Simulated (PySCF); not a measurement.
**CH3O (SMILES C[O]): UCCSD(T)/STO-3G**

Aim: the vertical ionisation energy of CH3O at UCCSD(T)/STO-3G, from 2 runs. Input form: a Python script.

The results are computed with PySCF 2.14.0.

12 further runs of the same task are left out: 5 that didn't finish, 7 set aside as unsound or not needed.

## (1) The structure to begin with

CH3O: 5 atoms, total charge 0, spin state doublet. As SMILES, `C[O]`. The coordinates come from a PBE0-D4/def2-TZVP relaxation.

Bond lengths: C1–O2 1.355 Å, C1–H3 1.108 Å, C1–H4 1.100 Å, C1–H5 1.100 Å. Angles: O2–C1–H3 105.3°, O2–C1–H4 113.5°, O2–C1–H5 113.5°, H3–C1–H4 106.2°, H3–C1–H5 106.2°, H4–C1–H5 111.5°.

## (2) A single-point energy at UCCSD(T)/STO-3G

input.py

```python
from pyscf import gto, scf, cc

mol = gto.M(
    atom='''
C   -0.000300   0.051900   0.013800
O    0.981100  -0.843300  -0.254000
H   -0.948700  -0.508200  -0.108100
H   -0.041600   0.884500  -0.703800
H    0.009500   0.415200   1.052100
''',
    charge=0,
    verbose=4,
    basis='sto-3g',
    spin=1,
    max_memory=1860,
)

mf = scf.UHF(mol)
mf.conv_tol = 1e-10
mf.kernel()
if not mf.converged:
    mf = mf.newton().run(mf.mo_coeff, mf.mo_occ)

mycc = cc.CCSD(mf, frozen=2)
mycc.kernel()
e_t = mycc.ccsd_t()
e_tot = mycc.e_tot + e_t
print('Final energy', e_tot)
```

Launch:

```bash
$ OMP_NUM_THREADS=1 python input.py
```

The log of the run:

```text
PySCF version 2.14.0

[INPUT] num. atoms = 5
[INPUT] num. electrons = 17
[INPUT] charge = 0
[INPUT] spin (= nelec alpha-beta = 2S) = 1
[INPUT] symmetry False subgroup None
[INPUT] Mole.unit = angstrom
[INPUT] Symbol           X                Y                Z      unit          X                Y                Z       unit  Magmom
[INPUT]  1 C     -0.000300000000   0.051900000000   0.013800000000 AA   -0.000566917837   0.098076785865   0.026078220519 Bohr   0.0
[INPUT]  2 O      0.981100000000  -0.843300000000  -0.254000000000 AA    1.854010300811  -1.593606040846  -0.479990435640 Bohr   0.0
[INPUT]  3 H     -0.948700000000  -0.508200000000  -0.108100000000 AA   -1.792783174375  -0.960358816504  -0.204279394065 Bohr   0.0
[INPUT]  4 H     -0.041600000000   0.884500000000  -0.703800000000 AA   -0.078612606782   1.671462757178  -1.329989246469 Bohr   0.0
[INPUT]  5 H      0.009500000000   0.415200000000   1.052100000000 AA    0.017952398183   0.784614286919   1.988180855655 Bohr   0.0

nuclear repulsion = 34.543427894706
number of shells = 9
number of NR pGTOs = 39
number of NR cGTOs = 13
basis = sto-3g
ecp = {}

******** <class 'pyscf.scf.uhf.UHF'> ********
method = UHF
initial guess = minao
damping factor = 0
level_shift factor = 0
DIIS = <class 'pyscf.scf.diis.CDIIS'>
diis_start_cycle = 1
diis_space = 8
diis_damp = 0
SCF conv_tol = 1e-10
SCF conv_tol_grad = None
SCF max_cycles = 50
direct_scf = True
direct_scf_tol = 1e-13
number electrons alpha = 9  beta = 8
Set gradient conv threshold to 1e-05
init E= -112.843965671516
[... the frontier-level lines of each cycle are left out ...]

cycle= 1 E= -112.7694610775  delta_E= 0.0745  |g|= 0.407  |ddm|= 1.84
cycle= 2 E= -112.925811493198  delta_E= -0.156  |g|= 0.166  |ddm|= 0.639
cycle= 3 E= -112.947972228823  delta_E= -0.0222  |g|= 0.0557  |ddm|= 0.221
cycle= 4 E= -112.953034752042  delta_E= -0.00506  |g|= 0.00979  |ddm|= 0.125
cycle= 5 E= -112.953178336365  delta_E= -0.000144  |g|= 0.0043  |ddm|= 0.0176
cycle= 6 E= -112.953212519734  delta_E= -3.42e-05  |g|= 0.00159  |ddm|= 0.0128
cycle= 7 E= -112.953217304459  delta_E= -4.78e-06  |g|= 0.000403  |ddm|= 0.00633
cycle= 8 E= -112.953217557529  delta_E= -2.53e-07  |g|= 0.00015  |ddm|= 0.000932
cycle= 9 E= -112.953217640262  delta_E= -8.27e-08  |g|= 6.13e-05  |ddm|= 0.000664
cycle= 10 E= -112.953217650947  delta_E= -1.07e-08  |g|= 2.01e-05  |ddm|= 0.000286
cycle= 11 E= -112.953217651587  delta_E= -6.4e-10  |g|= 4.2e-06  |ddm|= 5.59e-05
cycle= 12 E= -112.953217651634  delta_E= -4.72e-11  |g|= 3.26e-06  |ddm|= 1.07e-05
Extra cycle  E= -112.953217651661  delta_E= -2.67e-11  |g|= 3.08e-06  |ddm|= 6.5e-06
converged SCF energy = -112.953217651661  <S^2> = 0.75480904  2S+1 = 2.0048033

******** <class 'pyscf.cc.uccsd.UCCSD'> ********
CC2 = 0
CCSD nocc = (np.int64(7), np.int64(6)), nmo = (11, 11)
frozen orbitals 2
max_cycle = 50
direct = 0
conv_tol = 1e-07
conv_tol_normt = 1e-06
diis_space = 6
diis_start_cycle = 0
diis_start_energy_diff = 1e+09
Init t2, MP2 energy = -0.065825161256282
Init E_corr(UCCSD) = -0.065825161269043
cycle = 1  E_corr(UCCSD) = -0.0821285215865676  dE = -0.0163033603  norm(t1,t2) = 0.0500707
cycle = 2  E_corr(UCCSD) = -0.0877037797255193  dE = -0.00557525814  norm(t1,t2) = 0.0202414
cycle = 3  E_corr(UCCSD) = -0.0913623148399274  dE = -0.00365853511  norm(t1,t2) = 0.00976236
cycle = 4  E_corr(UCCSD) = -0.0914399153490479  dE = -7.76005091e-05  norm(t1,t2) = 0.00287769
cycle = 5  E_corr(UCCSD) = -0.0914458237951183  dE = -5.90844607e-06  norm(t1,t2) = 0.00124023
cycle = 6  E_corr(UCCSD) = -0.0914644002392815  dE = -1.85764442e-05  norm(t1,t2) = 0.0004533
cycle = 7  E_corr(UCCSD) = -0.0914606041936783  dE = 3.7960456e-06  norm(t1,t2) = 0.000124433
cycle = 8  E_corr(UCCSD) = -0.0914615715500938  dE = -9.67356415e-07  norm(t1,t2) = 4.33933e-05
cycle = 9  E_corr(UCCSD) = -0.091462112073413  dE = -5.40523319e-07  norm(t1,t2) = 2.0015e-05
cycle = 10  E_corr(UCCSD) = -0.0914621733634174  dE = -6.12900043e-08  norm(t1,t2) = 8.5673e-06
cycle = 11  E_corr(UCCSD) = -0.0914619378554645  dE = 2.35507953e-07  norm(t1,t2) = 4.71518e-06
cycle = 12  E_corr(UCCSD) = -0.0914618679052758  dE = 6.99501887e-08  norm(t1,t2) = 4.05297e-06
cycle = 13  E_corr(UCCSD) = -0.0914618572632149  dE = 1.06420609e-08  norm(t1,t2) = 3.92349e-06
cycle = 14  E_corr(UCCSD) = -0.0914618887859671  dE = -3.15227522e-08  norm(t1,t2) = 3.84811e-06
cycle = 15  E_corr(UCCSD) = -0.0914619174829912  dE = -2.86970241e-08  norm(t1,t2) = 3.70988e-06
cycle = 16  E_corr(UCCSD) = -0.0914619330875256  dE = -1.56045344e-08  norm(t1,t2) = 3.46782e-06
cycle = 17  E_corr(UCCSD) = -0.0914618714228846  dE = 6.1664641e-08  norm(t1,t2) = 2.61159e-06
cycle = 18  E_corr(UCCSD) = -0.0914618547797321  dE = 1.66431525e-08  norm(t1,t2) = 1.67225e-06
cycle = 19  E_corr(UCCSD) = -0.0914618765828446  dE = -2.18031126e-08  norm(t1,t2) = 7.18284e-07
UCCSD converged
E(UCCSD) = -113.0446795282435  E_corr = -0.0914618765828446
UCCSD(T) correction = -0.000693620514845694
Final energy -113.04537314875832
```

Run time: 0.62 s. Hardware: 1 thread of Arm Neoverse V2, shared host; peak memory 0.1 GiB.

## (3) The singlet cation

job.py

```python
from pyscf import gto, cc

molecule = gto.M(
    atom='''
C     -0.000300     0.051900     0.013800
O      0.981100    -0.843300    -0.254000
H     -0.948700    -0.508200    -0.108100
H     -0.041600     0.884500    -0.703800
H      0.009500     0.415200     1.052100
''',
    max_memory=1860,
    basis='sto-3g',
    charge=1,
    verbose=3,
)

myscf = molecule.RHF()
myscf.conv_tol = 1e-10
myscf.kernel()
if not myscf.converged:
    myscf = myscf.newton().run(myscf.mo_coeff, myscf.mo_occ)

mycc = cc.CCSD(myscf, frozen=2)
mycc.kernel()
e_t = mycc.ccsd_t()
e_final = mycc.e_tot + e_t
print('E(%s) = %.9f' % ('CCSD(T)', e_final))
```

Launch:

```bash
$ OMP_NUM_THREADS=1 python job.py
```

The log of the run:

```text
converged SCF energy = -112.559445450764
E(CCSD) = -112.6880829968074  E_corr = -0.1286375460431796
CCSD(T) correction = -0.00542291833863869
E(CCSD(T)) = -112.693505915
```

Run time: 0.68 s. Hardware: 1 thread of Arm Neoverse V2, shared host; peak memory 0.12 GiB.

## (4) Summary of results

At UCCSD(T)/STO-3G, 2 core orbitals frozen:

| quantity | value |
| --- | --- |
| doublet CH3O: total energy | -113.04537 Eh |
| doublet CH3O: dipole moment (Hartree–Fock density) | 1.27 D |
| doublet CH3O: HOMO energy (Hartree–Fock orbitals) (highest over α and β) | -9.19 eV |
| doublet CH3O: LUMO energy (Hartree–Fock orbitals) (lowest over α and β) | 9.07 eV |
| doublet CH3O: correlation energy (2 core orbitals frozen) | -92.2 mEh |
| doublet CH3O: (T) correction | -0.69 mEh |
| doublet CH3O: ⟨S²⟩ of the reference determinant | 0.755 |
| doublet CH3O: T1 diagnostic | 0.008 |
| singlet cation: total energy | -112.69351 Eh |
| singlet cation: HOMO energy (Hartree–Fock orbitals) | -22.07 eV |
| singlet cation: LUMO energy (Hartree–Fock orbitals) | -8.59 eV |
| singlet cation: HOMO–LUMO gap (Hartree–Fock orbitals) | 13.48 eV |
| singlet cation: correlation energy (2 core orbitals frozen) | -134.1 mEh |
| singlet cation: (T) correction | -5.42 mEh |
| singlet cation: T1 diagnostic | 0.029 |
| vertical ionisation energy (to the singlet cation) | 9.575 eV |

The vertical ionisation energy comes to 9.57 eV (924 kJ/mol). Only the singlet of the ionised species was computed; a triplet could lie lower. In a minimal basis such a difference can be off by several eV, whatever the method. Mulliken charges (doublet CH3O) of the mean-field density run from -0.12 on O2 to +0.08 on H3. The triples (doublet CH3O) make up 0.8 % of the correlation energy. The T1 diagnostic (singlet cation) of 0.029 is above the customary mark for such species, so a single reference may not serve.
